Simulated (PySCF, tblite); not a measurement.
# C2H6S2: changes of charge, electronic excitations, EPR parameters, part 2 of 4

tblite 0.8.0 and PySCF 2.14.0. Atoms count from 0. The steps go on from the part before.

## 11. Harmonic vibrations (C2H6S2+ (doublet), SCC[SH+]): PBE0-D3(BJ)/ma-def2-SVP

Job settings and geometry (Å):

```
{"job": {"xc": "PBE0", "basis": "ma-def2-SVP", "d3": "d3bj", "grid": 2, "kind": "hessian"}, "charge": 1, "multiplicity": 2}
S      1.829258    -0.718667     0.954711
C      0.486736    -0.599130    -0.210334
C     -0.479267     0.602588     0.168622
S     -1.822691     0.720856    -0.995577
H      2.633126     0.232993     0.416226
H     -0.061841    -1.549370    -0.149924
H      0.868056    -0.463405    -1.230769
H     -0.859822     0.467712     1.189436
H      0.069304     1.552766     0.107008
H     -2.627581    -0.227817    -0.453389
```

What it wrote:

```text
coarse grid: 9144 points
cycle   1  E = -875.1108326250  dE =  5.135e-01  |g| = 1.319e-01  |ddm| = 2.371e+00
cycle   2  E = -875.1212005118  dE = -1.037e-02  |g| = 8.152e-02  |ddm| = 4.708e-01
cycle   3  E = -875.1245608861  dE = -3.360e-03  |g| = 3.221e-02  |ddm| = 2.019e-01
cycle   4  E = -875.1250754298  dE = -5.145e-04  |g| = 1.249e-02  |ddm| = 5.062e-02
cycle   5  E = -875.1251669281  dE = -9.150e-05  |g| = 1.289e-03  |ddm| = 1.881e-02
cycle   6  E = -875.1251688130  dE = -1.885e-06  |g| = 1.064e-03  |ddm| = 5.879e-03
final grid: 78144 points
cycle   7  E = -875.2083739410  dE = -4.453e-06  |g| = 6.354e-03  |ddm| = 2.404e-02
cycle   8  E = -875.2082628901  dE =  1.111e-04  |g| = 1.371e-02  |ddm| = 3.442e-02
cycle   9  E = -875.2083812986  dE = -1.184e-04  |g| = 4.745e-03  |ddm| = 3.381e-02
cycle  10  E = -875.2083984700  dE = -1.717e-05  |g| = 3.898e-04  |ddm| = 9.848e-03
cycle  11  E = -875.2083985686  dE = -9.866e-08  |g| = 6.997e-05  |ddm| = 6.921e-04
cycle  12  E = -875.2083985751  dE = -6.483e-09  |g| = 2.524e-05  |ddm| = 1.986e-04
cycle  13  E = -875.2083985762  dE = -1.069e-09  |g| = 6.660e-06  |ddm| = 9.941e-05
cycle  14  E = -875.2083985763  dE = -8.208e-11  |g| = 2.532e-06  |ddm| = 3.056e-05
converged SCF energy = -875.2083985763

mode    cm-1
  1      69.5
  2     236.2
  3     239.8
  4     263.6
  5     294.7
  6     723.9
  7     736.1
  8     783.7
  9     802.8
 10     840.7
 11     915.7
 12    1066.1
 13    1183.3
 14    1254.5
 15    1257.7
 16    1290.0
 17    1422.9
 18    1426.6
 19    2675.4
 20    2679.2
 21    3115.2
 22    3121.7
 23    3198.0
 24    3212.7
ZPE 196.248  H(298)-E 214.765  G(298)-E 116.475 kJ/mol  S 329.67 J/(mol K)
```

Wall time 4.6 min (1 thread of Intel Xeon Platinum 8375C at 2.90GHz, shared host); peak memory 1.8 GiB.

Zero-point energy 196.25 kJ/mol (xTB gave 185.56).

## 12. Single point (C₂H₆S₂): wB97X-D3(BJ)/ma-def2-TZVP

Geometry: PBE0-D3(BJ)/ma-def2-SVP, that of another charge or spin state.

The job, as its differences from that of step 11:

```diff
@@ -1,2 +1,2 @@
-{"job": {"xc": "PBE0", "basis": "ma-def2-SVP", "d3": "d3bj", "grid": 2, "kind": "hessian"}, "charge": 1, "multiplicity": 2}
+{"job": {"kind": "sp", "xc": "wB97X", "basis": "ma-def2-TZVP", "d3": "d3bj", "grid": 2}, "charge": 0, "multiplicity": 1}
 S      1.829258    -0.718667     0.954711
```

What it wrote:

```text
coarse grid: 9144 points
cycle   1  E = -876.2937158640  dE =  2.831e-01  |g| = 3.052e-01  |ddm| = 2.174e+00
cycle   2  E = -876.3184410784  dE = -2.473e-02  |g| = 2.067e-01  |ddm| = 6.780e-01
cycle   3  E = -876.3284308248  dE = -9.990e-03  |g| = 4.261e-02  |ddm| = 2.166e-01
cycle   4  E = -876.3290175601  dE = -5.867e-04  |g| = 1.419e-02  |ddm| = 6.960e-02
cycle   5  E = -876.3291029926  dE = -8.543e-05  |g| = 4.037e-03  |ddm| = 3.286e-02
cycle   6  E = -876.3291111390  dE = -8.146e-06  |g| = 9.432e-04  |ddm| = 1.460e-02
final grid: 78144 points
cycle   7  E = -876.3306075625  dE = -2.538e-05  |g| = 2.973e-03  |ddm| = 2.307e-02
cycle   8  E = -876.3306085249  dE = -9.624e-07  |g| = 2.412e-03  |ddm| = 3.904e-03
cycle   9  E = -876.3306097676  dE = -1.243e-06  |g| = 2.352e-04  |ddm| = 1.837e-03
cycle  10  E = -876.3306097950  dE = -2.736e-08  |g| = 1.179e-04  |ddm| = 5.851e-04
cycle  11  E = -876.3306098002  dE = -5.286e-09  |g| = 2.366e-05  |ddm| = 2.040e-04
converged SCF energy = -876.3306098002
```

Run time: 7.4 s. Hardware: 1 thread of Intel Xeon Platinum 8375C at 2.90GHz, shared host.

## 13. Single point (C₂H₆S₂+ (doublet), SCC[SH+]): wB97X-D3(BJ)/ma-def2-TZVP

Geometry: PBE0-D3(BJ)/ma-def2-SVP.

The job, as its differences from that of step 12:

```diff
@@ -1,2 +1,2 @@
-{"job": {"kind": "sp", "xc": "wB97X", "basis": "ma-def2-TZVP", "d3": "d3bj", "grid": 2}, "charge": 0, "multiplicity": 1}
+{"job": {"kind": "sp", "xc": "wB97X", "basis": "ma-def2-TZVP", "d3": "d3bj", "grid": 2}, "charge": 1, "multiplicity": 2}
 S      1.829258    -0.718667     0.954711
```

What it wrote:

```text
final grid: 78144 points
cycle   1  E = -875.9865761661  dE = -2.091e-02  |g| = 1.077e-01  |ddm| = 3.709e-01
cycle   2  E = -875.9898003022  dE = -3.224e-03  |g| = 6.527e-02  |ddm| = 1.902e-01
cycle   3  E = -875.9914262871  dE = -1.626e-03  |g| = 1.199e-02  |ddm| = 4.869e-02
cycle   4  E = -875.9915252389  dE = -9.895e-05  |g| = 4.731e-03  |ddm| = 1.333e-02
cycle   5  E = -875.9915620743  dE = -3.684e-05  |g| = 1.485e-03  |ddm| = 1.322e-02
cycle   6  E = -875.9915704149  dE = -8.341e-06  |g| = 6.583e-04  |ddm| = 6.345e-03
cycle   7  E = -875.9915727027  dE = -2.288e-06  |g| = 2.771e-04  |ddm| = 3.303e-03
cycle   8  E = -875.9915731520  dE = -4.493e-07  |g| = 1.237e-04  |ddm| = 1.304e-03
cycle   9  E = -875.9915732531  dE = -1.011e-07  |g| = 4.659e-05  |ddm| = 7.040e-04
cycle  10  E = -875.9915732648  dE = -1.170e-08  |g| = 2.305e-05  |ddm| = 2.337e-04
cycle  11  E = -875.9915732663  dE = -1.544e-09  |g| = 1.505e-05  |ddm| = 7.908e-05
converged SCF energy = -875.9915732663
```

It took 21 s on 1 thread of Intel Xeon Platinum 8375C at 2.90GHz, shared host.

## 14. Single point (C₂H₆S₂): wB97X-D3(BJ)/ma-def2-TZVP in acetonitrile

Geometry: PBE0-D3(BJ)/ma-def2-SVP.

Job settings and geometry (Å):

```
{"job": {"kind": "sp", "xc": "wB97X", "basis": "ma-def2-TZVP", "d3": "d3bj", "grid": 2, "solvent": "acetonitrile"}, "charge": 0, "multiplicity": 1}
S      1.872053    -0.978244     0.708797
C      0.378746    -0.609151    -0.265117
C     -0.374729     0.610453     0.232010
S     -1.868552     0.979088    -0.741311
H      2.580948     0.110027     0.337827
H     -0.242439    -1.513254    -0.171039
H      0.637367    -0.507177    -1.329224
H     -0.632929     0.508828     1.296250
H      0.246365     1.514577     0.137457
H     -2.579599    -0.105770    -0.364548
```

What it wrote:

```text
final grid: 78144 points
cycle   1  E = -876.3431763683  dE = -1.047e-03  |g| = 1.700e-02  |ddm| = 4.239e-01
cycle   2  E = -876.3432984036  dE = -1.220e-04  |g| = 1.026e-02  |ddm| = 1.278e-01
cycle   3  E = -876.3433284181  dE = -3.001e-05  |g| = 3.364e-03  |ddm| = 3.075e-02
cycle   4  E = -876.3433360304  dE = -7.612e-06  |g| = 9.034e-04  |ddm| = 3.104e-02
cycle   5  E = -876.3433365322  dE = -5.018e-07  |g| = 2.003e-04  |ddm| = 6.471e-03
cycle   6  E = -876.3433365532  dE = -2.104e-08  |g| = 5.045e-05  |ddm| = 6.032e-04
cycle   7  E = -876.3433365556  dE = -2.358e-09  |g| = 1.036e-05  |ddm| = 4.244e-04
converged SCF energy = -876.3433365556
```

Run time: 7.8 s. Hardware: 1 thread of Intel Xeon Platinum 8375C at 2.90GHz, shared host.

## 15. Single point (C₂H₆S₂+ (doublet), SCC[SH+]): wB97X-D3(BJ)/ma-def2-TZVP in acetonitrile

Geometry: PBE0-D3(BJ)/ma-def2-SVP.

Job settings and geometry (Å):

```
{"job": {"kind": "sp", "xc": "wB97X", "basis": "ma-def2-TZVP", "d3": "d3bj", "grid": 2, "solvent": "acetonitrile"}, "charge": 1, "multiplicity": 2}
S      1.829258    -0.718667     0.954711
C      0.486736    -0.599130    -0.210334
C     -0.479267     0.602588     0.168622
S     -1.822691     0.720856    -0.995577
H      2.633126     0.232993     0.416226
H     -0.061841    -1.549370    -0.149924
H      0.868056    -0.463405    -1.230769
H     -0.859822     0.467712     1.189436
H      0.069304     1.552766     0.107008
H     -2.627581    -0.227817    -0.453389
```

What it wrote:

```text
final grid: 78144 points
cycle   1  E = -876.0841739749  dE = -1.304e-03  |g| = 1.824e-02  |ddm| = 2.046e-01
cycle   2  E = -876.0843052865  dE = -1.313e-04  |g| = 1.415e-02  |ddm| = 6.529e-02
cycle   3  E = -876.0844065795  dE = -1.013e-04  |g| = 2.521e-03  |ddm| = 1.385e-02
cycle   4  E = -876.0844153362  dE = -8.757e-06  |g| = 6.777e-04  |ddm| = 1.288e-02
cycle   5  E = -876.0844165363  dE = -1.200e-06  |g| = 2.492e-04  |ddm| = 3.828e-03
cycle   6  E = -876.0844168336  dE = -2.973e-07  |g| = 1.284e-04  |ddm| = 1.001e-03
cycle   7  E = -876.0844169409  dE = -1.074e-07  |g| = 6.284e-05  |ddm| = 6.263e-04
cycle   8  E = -876.0844169748  dE = -3.384e-08  |g| = 4.988e-05  |ddm| = 3.913e-04
cycle   9  E = -876.0844169832  dE = -8.380e-09  |g| = 5.131e-05  |ddm| = 9.844e-05
converged SCF energy = -876.0844169832
```

Run time: 13 s. Hardware: 1 thread of Intel Xeon Platinum 8375C at 2.90GHz, shared host.

## 16. Single point (C2H6S2− (doublet)): wB97X-D3(BJ)/ma-def2-TZVP

Geometry: PBE0-D3(BJ)/ma-def2-SVP, that of another charge or spin state.

Job settings and geometry (Å):

```
{"job": {"kind": "sp", "xc": "wB97X", "basis": "ma-def2-TZVP", "d3": "d3bj", "grid": 2}, "charge": -1, "multiplicity": 2}
S      1.872053    -0.978244     0.708797
C      0.378746    -0.609151    -0.265117
C     -0.374729     0.610453     0.232010
S     -1.868552     0.979088    -0.741311
H      2.580948     0.110027     0.337827
H     -0.242439    -1.513254    -0.171039
H      0.637367    -0.507177    -1.329224
H     -0.632929     0.508828     1.296250
H      0.246365     1.514577     0.137457
H     -2.579599    -0.105770    -0.364548
```

What it wrote:

```text
final grid: 78144 points
cycle   1  E = -876.3004988379  dE = -1.348e-03  |g| = 2.831e-02  |ddm| = 2.365e+00
cycle   2  E = -876.3006400010  dE = -1.412e-04  |g| = 2.481e-02  |ddm| = 3.821e-01
cycle   3  E = -876.3009520543  dE = -3.121e-04  |g| = 2.403e-03  |ddm| = 1.927e-01
cycle   4  E = -876.3009591205  dE = -7.066e-06  |g| = 1.008e-03  |ddm| = 9.642e-02
cycle   5  E = -876.3009625988  dE = -3.478e-06  |g| = 3.330e-04  |ddm| = 7.819e-02
cycle   6  E = -876.3009636555  dE = -1.057e-06  |g| = 1.937e-04  |ddm| = 4.450e-02
cycle   7  E = -876.3009641907  dE = -5.352e-07  |g| = 9.810e-05  |ddm| = 4.794e-02
cycle   8  E = -876.3009643538  dE = -1.631e-07  |g| = 3.876e-05  |ddm| = 3.770e-02
cycle   9  E = -876.3009643742  dE = -2.047e-08  |g| = 1.529e-05  |ddm| = 1.459e-02
cycle  10  E = -876.3009643767  dE = -2.460e-09  |g| = 5.918e-06  |ddm| = 5.441e-03
converged SCF energy = -876.3009643767
```

It took 15 s on 1 thread of Intel Xeon Platinum 8375C at 2.90GHz, shared host.

## 17. Single point (C2H6S2− (doublet)): wB97X-D3(BJ)/ma-def2-TZVP in acetonitrile

Geometry: PBE0-D3(BJ)/ma-def2-SVP, that of another charge or spin state.

The job, as its differences from that of step 16:

```diff
@@ -1,2 +1,2 @@
-{"job": {"kind": "sp", "xc": "wB97X", "basis": "ma-def2-TZVP", "d3": "d3bj", "grid": 2}, "charge": -1, "multiplicity": 2}
+{"job": {"kind": "sp", "xc": "wB97X", "basis": "ma-def2-TZVP", "d3": "d3bj", "grid": 2, "solvent": "acetonitrile"}, "charge": -1, "multiplicity": 2}
 S      1.872053    -0.978244     0.708797
```

What it wrote:

```text
final grid: 78144 points
cycle   1  E = -876.3548187519  dE = -3.392e-03  |g| = 2.172e-02  |ddm| = 5.036e+00
cycle   2  E = -876.3559973946  dE = -1.179e-03  |g| = 1.652e-02  |ddm| = 2.729e+00
cycle   3  E = -876.3564615080  dE = -4.641e-04  |g| = 7.283e-03  |ddm| = 8.731e-01
cycle   4  E = -876.3570810359  dE = -6.195e-04  |g| = 4.388e-03  |ddm| = 1.884e+00
cycle   5  E = -876.3573362526  dE = -2.552e-04  |g| = 2.366e-03  |ddm| = 1.098e+00
cycle   6  E = -876.3574275221  dE = -9.127e-05  |g| = 6.595e-04  |ddm| = 6.070e-01
cycle   7  E = -876.3574317154  dE = -4.193e-06  |g| = 2.493e-04  |ddm| = 8.797e-02
cycle   8  E = -876.3574322400  dE = -5.246e-07  |g| = 1.317e-04  |ddm| = 6.339e-02
cycle   9  E = -876.3574324836  dE = -2.436e-07  |g| = 1.281e-04  |ddm| = 5.456e-02
cycle  10  E = -876.3574325474  dE = -6.376e-08  |g| = 1.323e-04  |ddm| = 1.398e-02
cycle  11  E = -876.3574321430  dE =  4.044e-07  |g| = 9.525e-05  |ddm| = 1.053e-01
cycle  12  E = -876.3574319463  dE =  1.967e-07  |g| = 5.608e-05  |ddm| = 1.060e-01
cycle  13  E = -876.3574319609  dE = -1.452e-08  |g| = 4.911e-05  |ddm| = 1.126e-02
cycle  14  E = -876.3574319902  dE = -2.932e-08  |g| = 4.895e-05  |ddm| = 1.427e-02
cycle  15  E = -876.3574319934  dE = -3.268e-09  |g| = 4.921e-05  |ddm| = 2.047e-03
converged SCF energy = -876.3574319934
```

Wall time 22 s (1 thread of Intel Xeon Platinum 8375C at 2.90GHz, shared host).

## 18. Changes of charge: wB97X-D3(BJ)/ma-def2-TZVP

This step combines the energies above: geometries from PBE0-D3(BJ)/ma-def2-SVP, zero-point and thermal terms from PBE0-D3(BJ)/ma-def2-SVP.

The job, as its differences from that of step 17:

```diff
@@ -1,2 +1,2 @@
-{"job": {"kind": "sp", "xc": "wB97X", "basis": "ma-def2-TZVP", "d3": "d3bj", "grid": 2, "solvent": "acetonitrile"}, "charge": -1, "multiplicity": 2}
+{"job": {"kind": "rx", "dirs": [1, -1], "geom": {"xc": "PBE0", "basis": "ma-def2-SVP", "d3": "d3bj", "grid": 1}, "hess": 1, "level": {"xc": "wB97X", "basis": "ma-def2-TZVP", "d3": "d3bj", "solvents": ["acetonitrile"]}}, "charge": 0, "multiplicity": 1}
 S      1.872053    -0.978244     0.708797
```

Output (the driver's rows laid out field by field):

```text
ionisation and electron attachment, wB97X-D3(BJ)/ma-def2-TZVP // PBE0-D3(BJ)/ma-def2-SVP

row 1
  change                  oxidation
  charge                  1
  multiplicity            2
  vertical_ev             9.5063
  vertical_s2             0.762
  formula                 C2H6S2
  smiles                  SCC[SH+]
  kept                    yes
  pieces                  1
  point_group             Ci
  adiabatic_electronic_ev 9.3332
  adiabatic_ev            9.3237
  free_energy_ev          9.307
  s2                      0.762
  bonds_moved             1 2 1.517 1.588; 0 1 1.821 1.782; 2 3 1.821 1.782; 0 4 1.351 1.357
  spin_on                 0 S 0.459; 3 S 0.459
  charge_moved            0 S 0.388; 3 S 0.388
  vertical_back_ev        9.2257
  relaxation_parent_ev    0.1075
  relaxation_ion_ev       0.1731
  reorganisation_ev       0.2806
  solution                solvent acetonitrile, absolute_potential_v 7.0194, solvation_parent_kj -23.04, solvation_ion_kj -243.76

row 2
  change                  reduction
  charge                  -1
  multiplicity            2
  vertical_ev             -0.9142
  vertical_s2             0.751
  unbound                 yes
```

Wall time 9.8 min (1 thread of Intel Xeon Platinum 8375C at 2.90GHz, shared host).

Energy taken up on oxidation, or given off on reduction (eV; adiabatic with zero-point energy):

```tsv
change	product	vertical	adiabatic	free energy	reorganisation	⟨S²⟩
oxidation (multiplicity 2)	SCC[SH+]	9.51	9.32	9.31	0.28	0.76
reduction (multiplicity 2)	–	-0.91	–	–	–	–
```

On oxidation to multiplicity 2 charge changes most on S0 (+0.39 e), S3 (+0.39 e); the spin sits on S0 (0.46), S3 (0.46); the bond C1–C2 goes from 1.517 to 1.588 Å; the absolute potential is 7.02 V in acetonitrile.

## 19. Electronic excitations: TDDFT B3LYP/def2-SVPD

Job settings and geometry (Å):

```
{"job": {"kind": "uv", "xc": "B3LYP", "basis": "def2-SVPD", "nstates": 6, "ntriplets": 0}, "charge": 0, "multiplicity": 1}
S      1.872053    -0.978244     0.708797
C      0.378746    -0.609151    -0.265117
C     -0.374729     0.610453     0.232010
S     -1.868552     0.979088    -0.741311
H      2.580948     0.110027     0.337827
H     -0.242439    -1.513254    -0.171039
H      0.637367    -0.507177    -1.329224
H     -0.632929     0.508828     1.296250
H      0.246365     1.514577     0.137457
H     -2.579599    -0.105770    -0.364548
```

With the program's defaults for keys left out, this is: TDDFT B3LYP/def2-SVPD, vertical, gas phase, core orbitals frozen in the response.

What it wrote:

```text
coarse grid: 9144 points
cycle   1  E = -875.8433253854  dE =  1.653e-01  |g| = 2.240e-01  |ddm| = 3.644e+00
cycle   2  E = -875.8473680243  dE = -4.043e-03  |g| = 2.134e-01  |ddm| = 8.246e-01
cycle   3  E = -875.8610619472  dE = -1.369e-02  |g| = 3.606e-02  |ddm| = 3.566e-01
cycle   4  E = -875.8613291918  dE = -2.672e-04  |g| = 2.081e-02  |ddm| = 9.309e-02
cycle   5  E = -875.8614509294  dE = -1.217e-04  |g| = 3.676e-03  |ddm| = 3.055e-02
cycle   6  E = -875.8614546241  dE = -3.695e-06  |g| = 4.762e-04  |ddm| = 6.329e-03
final grid: 78144 points
cycle   7  E = -875.9475629878  dE = -1.813e-05  |g| = 3.330e-03  |ddm| = 5.146e-02
cycle   8  E = -875.9475588320  dE =  4.156e-06  |g| = 5.108e-03  |ddm| = 1.047e-02
cycle   9  E = -875.9475659132  dE = -7.081e-06  |g| = 2.180e-04  |ddm| = 6.504e-03
cycle  10  E = -875.9475659291  dE = -1.592e-08  |g| = 5.656e-05  |ddm| = 6.538e-04
cycle  11  E = -875.9475659301  dE = -1.055e-09  |g| = 1.214e-05  |ddm| = 1.332e-04
cycle  12  E = -875.9475659302  dE = -3.774e-11  |g| = 3.451e-06  |ddm| = 2.844e-05
converged SCF energy = -875.9475659302

Static polarisability (au): isotropic 71.848, principal 59.471 62.378 93.696

Singlet excitations
state   eV       nm        f      main configurations
  1   5.3024    233.8   0.00000   H->L 0.87, H-1->L+2 0.10
  2   5.4168    228.9   0.01748   H-1->L 0.69, H->L+2 0.26
  3   5.9106    209.8   0.07183   H->L+1 0.80, H->L+2 0.12
  4   6.0443    205.1   0.00000   H-1->L+1 0.43, H-1->L+2 0.42, H->L+3 0.12
  5   6.0931    203.5   0.04375   H->L+2 0.55, H-1->L 0.30, H->L+1 0.11
  6   6.1506    201.6   0.00001   H-1->L+1 0.45, H-1->L+2 0.41, H->L 0.11
```

It took 9.7 s on 1 thread of Intel Xeon Platinum 8375C at 2.90GHz, shared host.

The orbitals next to the gap, with their largest atomic shares:

```tsv
orbital	eV	atoms
HOMO−3	-9.87	S0 33 %, S3 33 %, H9 8 %
HOMO−2	-9.00	S3 31 %, S0 31 %, C2 12 %
HOMO−1	-6.98	S3 40 %, S0 40 %, C2 6 %
HOMO	-6.79	S0 38 %, S3 38 %, C1 8 %
LUMO	-0.43	S3 27 %, S0 27 %, H9 8 %
LUMO+1	0.01	S3 31 %, S0 31 %, H4 11 %
LUMO+2	0.17	S0 33 %, S3 33 %, H4 8 %
```

With each of the 6 states as a Gaussian band of 0.4 eV half-width at 1/e, the curve within the window shown has maxima at 208 nm (ε 4,600) L/(mol cm). Beyond the last state computed it falls off for lack of states. The curve at chosen wavelengths:

```json
{"nm": "192", "ε (L/mol/cm)": "1268"}
{"nm": "195", "ε (L/mol/cm)": "2034"}
{"nm": "198", "ε (L/mol/cm)": "2896"}
{"nm": "201", "ε (L/mol/cm)": "3701"}
{"nm": "203", "ε (L/mol/cm)": "4125"}
{"nm": "206", "ε (L/mol/cm)": "4504"}
{"nm": "209", "ε (L/mol/cm)": "4533"}
{"nm": "212", "ε (L/mol/cm)": "4251"}
{"nm": "215", "ε (L/mol/cm)": "3757"}
{"nm": "218", "ε (L/mol/cm)": "3170"}
{"nm": "220", "ε (L/mol/cm)": "2777"}
{"nm": "223", "ε (L/mol/cm)": "2236"}
{"nm": "226", "ε (L/mol/cm)": "1778"}
{"nm": "229", "ε (L/mol/cm)": "1408"}
{"nm": "232", "ε (L/mol/cm)": "1111"}
{"nm": "235", "ε (L/mol/cm)": "872"}
{"nm": "237", "ε (L/mol/cm)": "738"}
{"nm": "240", "ε (L/mol/cm)": "566"}
{"nm": "243", "ε (L/mol/cm)": "425"}
{"nm": "246", "ε (L/mol/cm)": "312"}
{"nm": "249", "ε (L/mol/cm)": "222"}
{"nm": "252", "ε (L/mol/cm)": "154"}
{"nm": "254", "ε (L/mol/cm)": "119"}
{"nm": "257", "ε (L/mol/cm)": "78"}
{"nm": "260", "ε (L/mol/cm)": "51"}
{"nm": "263", "ε (L/mol/cm)": "32"}
```

Ground-state properties from the same run:

```tsv
property	computed
dipole moment (D)	0.00
polarisability (Å³)	10.65
HOMO–LUMO gap (eV)	6.36
−ε(HOMO) (eV)	6.79
```

(Part 2 of 4 ends here.)
